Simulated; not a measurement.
Stretching the O1–H2 bond in H2O (SMILES O) (multiplicity 1 held, fragments rigid). Energies count from the point at 0.963 Å.
Geometry at that point (charge 0, multiplicity 1):
```xyz
3

O     -0.001     0.117     0.000
H     -0.763    -0.471     0.000
H      0.767    -0.464     0.000
```

Signs of static correlation in cc-pVDZ, with CASSCF(2,2), from runs.

```tsv
R (Å)	T1 of restricted CCSD	⟨S²⟩ of UHF	largest double amplitude of restricted CCSD	weight of the CASSCF reference in MRCISD	CASSCF natural occupations
0.770	0.005	0.000	0.049	0.957	1.99 0.01
0.866	0.005	0.000	0.051	0.956	1.99 0.01
0.963	0.006	0.000	0.051	0.956	1.98 0.02
1.059	0.007	0.000	0.051	0.955	1.97 0.03
1.155	0.008	0.000	0.050	0.955	1.96 0.04
1.300	0.010	0.000	0.085	0.955	1.92 0.08
1.444	0.013	0.338	0.146	0.955	1.87 0.13
1.685	0.019	0.738	?	0.956	1.75 0.25
1.925	?	0.890	0.384	0.957	1.59 0.41
2.214	0.032	0.961	0.524	0.958	1.41 0.59
2.599	0.038	0.992	0.675	0.959	1.23 0.77
3.081	0.041	1.002	0.796	0.959	1.11 0.89
```

What belongs in the gaps?


- 1.685, largest double amplitude of restricted CCSD: 0.262
- 1.925, T1 of restricted CCSD: 0.025

Doubts at one or more of the structures used: a restricted determinant that unrestricted orbitals would lower (R-CCSD(T)/cc-pVDZ); other coupled-cluster roots lie near (R-CCSD(T)/cc-pVDZ); a spin-contaminated determinant (U-CCSD(T)/cc-pVDZ); T1 above 0.05 (U-CCSD(T)/cc-pVDZ).
